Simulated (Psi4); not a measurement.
**BH3 (borane) at CCSD(T)/def2-TZVPPD**

Aim: the energy change on altering one bond length of BH3 (borane) at CCSD(T)/def2-TZVPPD, from 2 runs. 

The calculation is run with Psi4 1.11.

## 1. Starting point

The species is BH3 (4 atoms), meant as a singlet with charge 0. SMILES: `B`. Geometry: relaxed at PBE0-D4/def2-TZVP.

Bond lengths: B1–H2 1.193 Å, B1–H3 1.193 Å, B1–H4 1.193 Å. Angles: H2–B1–H3 120.0°, H2–B1–H4 120.0°, H3–B1–H4 120.0°.

## 2. A single-point energy at CCSD(T)/def2-TZVPPD

calc.inp

```
memory 1.6 GB

molecule system {
  B
  H 1 1.193489
  H 1 1.193493 2 120.00312
  H 1 1.193451 2 119.99514 3 179.98694
  symmetry c1
  no_reorient
  no_com
}

set {
  basis           def2-TZVPPD
  reference       rhf
  puream          true
  e_convergence   1e-09
  d_convergence   1e-08
  scf_type        pk
  num_frozen_docc 1
}

E = energy("ccsd(t)")
```

Command:

```sh
psi4 calc.inp calc.out -n 1
```

calc.out:

```text
Psi4 1.11 release

   => Loading Basis Set <=

    Name: DEF2-TZVPPD
    Role: ORBITAL
    Keyword: BASIS

         ---------------------------------------------------------
                                   SCF
                              RHF Reference
                        1 Threads,   1525 MiB Core
         ---------------------------------------------------------

  ==> Geometry <==

    Molecular point group: c1
    Full point group: C1

    Geometry (in Angstrom), charge = 0, multiplicity = 1:

       Center              X                  Y                   Z               Mass
    ------------   -----------------  -----------------  -----------------  -----------------
         B           -0.000016920705     0.000003354634    -0.000003475260    11.009305360000
         H           -0.000016920705     0.000003354634     1.193485524740     1.007825032230
         H           -0.000016920705     1.033566114944    -0.596806258054     1.007825032230
         H            0.000218680242    -1.033606115016    -0.596641303547     1.007825032230

  Running in c1 symmetry.

  Rotational constants: A =      7.82926  B =      7.82821  C =      3.91437 [cm^-1]
  Rotational constants: A = 234715.30073  B = 234683.74523  C = 117349.76176 [MHz]
  Nuclear repulsion =    7.418840106720390

  Charge       = 0
  Multiplicity = 1
  Electrons    = 8
  Nalpha       = 4
  Nbeta        = 4

  ==> Algorithm <==

  SCF Algorithm Type is PK.
  DIIS enabled.
  MOM disabled.
  Fractional occupation disabled.
  Guess Type is SAD.
  Energy threshold   = 1.00e-09
  Density threshold  = 1.00e-08
  Integral threshold = 1.00e-12

  ==> Primary Basis <==

  Basis Set: DEF2-TZVPPD
    Blend: DEF2-TZVPPD
    Number of shells: 34
    Number of basis functions: 88
    Number of Cartesian functions: 97
    Spherical Harmonics?: true
    Max angular momentum: 3

  ==> Integral Setup <==

  Using in-core PK algorithm.
   Calculation information:
      Number of atoms:                   4
      Number of AO shells:              34
      Number of primitives:             49
      Number of atomic orbitals:        97
      Number of basis functions:        88

      Integral cutoff                 1.00e-12
      Number of threads:                 1

  Performing in-core PK
  Using 15338972 doubles for integral storage.
  We computed 177310 shell quartets total.
  Whereas there are 177310 unique shell quartets.

  ==> DiskJK: Disk-Based J/K Matrices <==

    J tasked:                  Yes
    K tasked:                  Yes
    wK tasked:                  No
    Memory [MiB]:             1144
    Schwarz Cutoff:          1E-12

  Minimum eigenvalue in the overlap matrix is 3.2647657009E-04.
  Reciprocal condition number of the overlap matrix is 4.4309400711E-05.
    Using symmetric orthogonalization.

  ==> Pre-Iterations <==

  SCF Guess: Superposition of Atomic Densities via on-the-fly atomic UHF (no occupation information).

   -------------------------
    Irrep   Nso     Nmo
   -------------------------
     A         88      88
   -------------------------
    Total      88      88
   -------------------------

  ==> Iterations <==

                        Total Energy        Delta E     RMS |[F,P]|

   @RHF iter SAD:   -25.66326020686552   -2.56633e+01   0.00000e+00
   @RHF iter   1:   -26.39317380071846   -7.29914e-01   9.96398e-04 ADIIS/DIIS
   @RHF iter   2:   -26.40003598820563   -6.86219e-03   2.43741e-04 ADIIS/DIIS
   @RHF iter   3:   -26.40062243372811   -5.86446e-04   5.29321e-05 DIIS
   @RHF iter   4:   -26.40065502380362   -3.25901e-05   8.69582e-06 DIIS
   @RHF iter   5:   -26.40065588270598   -8.58902e-07   7.22792e-07 DIIS
   @RHF iter   6:   -26.40065588884243   -6.13645e-09   6.06769e-08 DIIS
   @RHF iter   7:   -26.40065588888275   -4.03233e-11   5.91565e-09 DIIS
  Energy and wave function converged.

  ==> Post-Iterations <==

    Orbital Energies [Eh]
    ---------------------

    Doubly Occupied:

       1A     -7.612650     2A     -0.703485     3A     -0.497814
       4A     -0.497803

    Virtual:

       5A      0.048092     6A      0.053003     7A      0.137055
       8A      0.137056     9A      0.152234    10A      0.152235
      11A      0.168204    12A      0.173795    13A      0.173797
      14A      0.218368    15A      0.246067    16A      0.325747
      17A      0.336540    18A      0.336544    19A      0.358591
      20A      0.374502    21A      0.374504    22A      0.379359
      23A      0.379362    24A      0.417630    25A      0.470356
      26A      0.489840    27A      0.489844    28A      0.664837
      29A      0.694702    30A      0.694709    31A      0.704878
      32A      0.704897    33A      0.869031    34A      1.053416
      35A      1.053430    36A      1.107265    37A      1.147751
      38A      1.175687    39A      1.179117    40A      1.179127
      41A      1.240332    42A      1.240349    43A      1.278430
      44A      1.437344    45A      1.437386    46A      1.686483
      47A      1.746234    48A      1.746250    49A      2.134726
      50A      2.134727    51A      2.209911    52A      2.225857
      53A      2.225860    54A      2.247986    55A      2.292891
      56A      2.292939    57A      2.559524    58A      2.692810
      59A      2.697737    60A      2.697781    61A      3.258964
      62A      3.258982    63A      3.411661    64A      3.482191
      65A      3.797815    66A      3.797827    67A      3.912094
      68A      3.912174    69A      4.070394    70A      4.192672
      71A      4.224298    72A      4.277267    73A      4.277339
      74A      4.355867    75A      4.355876    76A      4.406738
      77A      4.599570    78A      4.599578    79A      4.761239
      80A      4.761295    81A      4.942545    82A      4.942609
      83A      4.965123    84A      5.143564    85A      5.143591
      86A      5.477607    87A      5.881317    88A     16.467387

    Final Occupation by Irrep:
              A
    DOCC [     4 ]
    NA   [     4 ]
    NB   [     4 ]

  @RHF Final Energy:   -26.40065588888275

   => Energetics <=

    Nuclear Repulsion Energy =              7.4188401067203902
    One-Electron Energy =                 -49.0154885454864768
    Two-Electron Energy =                  15.1959925498833375
    Total Energy =                        -26.4006558888827527

Computation Completed

Properties will be evaluated at   0.000000,   0.000000,   0.000000 [a0]

Properties computed using the SCF density matrix

 Multipole Moments:

 ------------------------------------------------------------------------------------
     Multipole            Electronic (a.u.)      Nuclear  (a.u.)        Total (a.u.)
 ------------------------------------------------------------------------------------

 L = 1.  Multiply by 2.5417464519 to convert [e a0] to [Debye]
 Dipole X            :         -0.0002621            0.0001894           -0.0000727
 Dipole Y            :          0.0000332           -0.0000376           -0.0000043
 Dipole Z            :         -0.0000556            0.0000389           -0.0000167
 Magnitude           :                                                    0.0000747

 ------------------------------------------------------------------------------------

	total time  =          1 seconds =       0.02 minutes
 MINTS: Wrapper to libmints.

   Calculation information:
      Number of threads:                 1
      Number of atoms:                   4
      Number of AO shells:              34
      Number of SO shells:              34
      Number of primitives:             49
      Number of atomic orbitals:        97
      Number of basis functions:        88

      Number of irreps:                  1
      Integral cutoff                 1.00e-12
      Number of functions per irrep: [  88 ]

 OEINTS: Overlap, kinetic, potential, dipole, and quadrupole integrals
         stored in file 35.

      Computing two-electron integrals...done
      Computed 5700109 non-zero two-electron integrals.
        Stored in file 33.

	Wfn Parameters:
	--------------------
	Wavefunction         = CCSD_T
	Number of irreps     = 1
	Number of MOs        = 88
	Number of active MOs = 87
	AO-Basis             = NONE
	Semicanonical        = false
	Reference            = RHF
	Print Level          = 1

	IRREP	# MOs	# FZDC	# DOCC	# SOCC	# VIRT	# FZVR
	-----	-----	------	------	------	------	------
	 A	   88	    1	    3	    0	    84	    0
	Transforming integrals...
	IWL integrals will be deleted.
	(OO|OO)...
	Presorting SO-basis two-electron integrals.
	Sorting File: SO Ints (nn|nn) nbuckets = 1
	Constructing frozen core operators
	Starting first half-transformation.
	Sorting half-transformed integrals.
	First half integral transformation complete.
	Starting second half-transformation.
	Two-electron integral transformation complete.
	(OO|OV)...
	Starting second half-transformation.
	Two-electron integral transformation complete.
	(OO|VV)...
	Starting second half-transformation.
	Two-electron integral transformation complete.
	(OV|OO)...
	Starting first half-transformation.
	Sorting half-transformed integrals.
	First half integral transformation complete.
	Starting second half-transformation.
	Two-electron integral transformation complete.
	(OV|OV)...
	Starting second half-transformation.
	Two-electron integral transformation complete.
	(OV|VV)...
	Starting second half-transformation.
	Two-electron integral transformation complete.
	(VV|OO)...
	Starting first half-transformation.
	Sorting half-transformed integrals.
	First half integral transformation complete.
	Starting second half-transformation.
	Two-electron integral transformation complete.
	(VV|OV)...
	Starting second half-transformation.
	Two-electron integral transformation complete.
	(VV|VV)...
	Starting second half-transformation.
	Two-electron integral transformation complete.
	Frozen core energy     =    -24.64551671753152

	Size of irrep 0 of <ab|cd> integrals:     49.787 (MW) /    398.297 (MB)
	Total:                                    49.787 (MW) /    398.297 (MB)

	Size of irrep 0 of <ia|bc> integrals:      1.778 (MW) /     14.225 (MB)
	Total:                                     1.778 (MW) /     14.225 (MB)

	Size of irrep 0 of tijab amplitudes:       0.064 (MW) /      0.508 (MB)
	Total:                                     0.064 (MW) /      0.508 (MB)

	Nuclear Rep. energy          =      7.41884010672039
	SCF energy                   =    -26.40065588888275
	One-electron energy          =    -14.94975464800107
	Two-electron energy          =      5.77577536992915
	Reference energy             =    -26.40065588888305

	total time  =          4 seconds =       0.07 minutes
            **************************
            *                        *
            *        CCENERGY        *
            *                        *
            **************************

    Nuclear Rep. energy (wfn)     =    7.418840106720390
    SCF energy          (wfn)     =  -26.400655888882753
    Reference energy    (file100) =  -26.400655888883051

    Input parameters:
    -----------------
    Wave function   =     CCSD_T
    Reference wfn   =     RHF
    Brueckner       =     No
    Memory (Mbytes) =     1600.0
    Maxiter         =     50
    R_Convergence   =     1.0e-07
    E_Convergence   =     1.0e-09
    Restart         =     Yes
    DIIS            =     Yes
    AO Basis        =     NONE
    ABCD            =     NEW
    Cache Level     =     2
    Cache Type      =     LOW
    Print Level     =     1
    Num. of threads =     1
    # Amps to Print =     10
    Print MP2 Amps? =     No
    Analyze T2 Amps =     No
    Print Pair Ener =     No
    Local CC        =     No
    SCS-MP2         =     False
    SCSN-MP2        =     False
    SCS-CCSD        =     False

MP2 correlation energy -0.1135313940291463
                Solving CC Amplitude Equations
                ------------------------------
  Iter             Energy              RMS        T1Diag      D1Diag    New D1Diag    D2Diag
  ----     ---------------------    ---------   ----------  ----------  ----------   --------
     0        -0.113531394029146    0.000e+00    0.000000    0.000000    0.000000    0.111173
     1        -0.129676566376732    4.035e-02    0.004156    0.005901    0.005901    0.131118
     2        -0.135248157331773    1.305e-02    0.005878    0.008621    0.008621    0.139660
     3        -0.135355635168353    1.964e-03    0.006239    0.009203    0.009203    0.140274
     4        -0.135355755366799    4.886e-04    0.006313    0.009323    0.009323    0.140356
     5        -0.135351954276315    1.408e-04    0.006339    0.009359    0.009359    0.140346
     6        -0.135351557607822    4.294e-05    0.006346    0.009368    0.009368    0.140341
     7        -0.135352020521620    1.408e-05    0.006347    0.009370    0.009370    0.140340
     8        -0.135352046024316    3.644e-06    0.006347    0.009370    0.009370    0.140340
     9        -0.135352002921992    9.474e-07    0.006347    0.009370    0.009370    0.140340
    10        -0.135352003248732    2.492e-07    0.006347    0.009370    0.009370    0.140340
    11        -0.135352007875541    6.669e-08    0.006347    0.009370    0.009370    0.140340

    Iterations converged.

    Largest TIA Amplitudes:
              0  20         0.0057911447
              2  12         0.0044201143
              1  13        -0.0044196849
              0   6         0.0043094912
              0  11         0.0035947458
              2   5         0.0034261848
              1   4         0.0034260559
              2  22        -0.0032553965
              1  21         0.0032551860
              2  26         0.0031195928

    Largest TIjAb Amplitudes:
      0   0   1   1        -0.0336264568
      0   0   1  10         0.0243139790
      0   0  10   1         0.0243139790
      1   1  21  21        -0.0192374275
      2   2  22  22        -0.0192373426
      2   2  12  12        -0.0186698948
      1   1  13  13        -0.0186648688
      1   1  27  27        -0.0184942706
      2   2  26  26        -0.0184938535
      0   0  10  10        -0.0184829815

    SCF energy       (wfn)                    =  -26.400655888882753
    Reference energy (file100)                =  -26.400655888883051

    Opposite-spin MP2 correlation energy      =   -0.102218195094330
    Same-spin MP2 correlation energy          =   -0.011313198934816
    Singles MP2 correlation energy            =   -0.000000000000000
    MP2 correlation energy                    =   -0.113531394029146
      * MP2 total energy                      =  -26.514187282912197

    Opposite-spin CCSD correlation energy     =   -0.123174978837617
    Same-spin CCSD correlation energy         =   -0.012177029037924
    Singles CCSD correlation energy           =    0.000000000000000
    CCSD correlation energy                   =   -0.135352007875541
      * CCSD total energy                     =  -26.536007896758591

            **************************
            *                        *
            *        CCTRIPLES       *
            *                        *
            **************************

    Wave function   =    CCSD_T
    Reference wfn   =      RHF

    Nuclear Rep. energy (wfn)                =    7.418840106720390
    SCF energy          (wfn)                =  -26.400655888882753
    Reference energy    (file100)            =  -26.400655888883051
    CCSD energy         (file100)            =   -0.135352007875541
    Total CCSD energy   (file100)            =  -26.536007896758591

    Number of ijk index combinations:               10
    Approx. words needed per explicit thread:         2370816
    Number of threads for explicit ijk threading:    1

    MKL num_threads set to 1 for explicit threading.

    (T) energy                                =   -0.002536080414566
      * CCSD(T) total energy                  =  -26.538543977173159

    Psi4 run time: 0:00:07.59
```

Run time: 8.7 s. Hardware: 1 thread of Intel Xeon 6975P-C (Granite Rapids), shared host; peak memory 0.96 GiB.

(Part 1 of 2 ends here.)
